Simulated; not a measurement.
Job for the program: U-B3LYP/cc-pVTZ on BF3 (SMILES FB(F)F), a point of a bond scan (R = 1.447 Å).

Input:
```yaml
crystal:
  periodic: [false, false, false]
  atoms:
    - {symbol: F, position_ang: [1.29931277, -0.63439487, 0.06104508]}
    - {symbol: B, position_ang: [0.00000000, 0.00000000, -0.00000000]}
    - {symbol: F, position_ang: [-1.08952367, -0.73571051, -0.05074311]}
    - {symbol: F, position_ang: [-0.09166976, 1.31243313, -0.00475242]}
basis:
  gaussian:
    orbitals: cc-pVTZ
hamiltonian:
  xc: {name: B3LYP}
magnetization: {spin_polarized: true, initial_magnetization: 0}
```

The log:

```
WARN dft: RAYON_NUM_THREADS=2 ignored (pool sized by the plan → 2); use --threads N
Functional definition: B3LYP
integrals: 0.03 GiB planned
650 factors; their error is unknown
mean field: 0.42 GiB planned
mean field evaluation 1: about -8832.1490 eV, gradient 3.4e1 eV
mean field evaluation 2: about -8827.8464 eV, gradient 5.4e1 eV
mean field evaluation 4: about -8835.1230 eV, gradient 1.4e0 eV
mean field evaluation 8: about -8835.1231 eV, gradient 9.5e-3 eV
mean field -8835.12311376 eV, -324.6847857691 hartree, gradient 2.4e-5 eV, S^2 0.000000; 0 other end points of the search recorded, 0 dependent functions left out
reference -8835.12328859 eV, -324.6847921939 hartree; 16, 16 occupied and 104, 104 virtual orbitals, 650 factors
Total energy: -8835.12328859 eV, -324.6847921939 hartree
```

The run converged.

Cost: about 1.5 core-seconds (a rough figure).
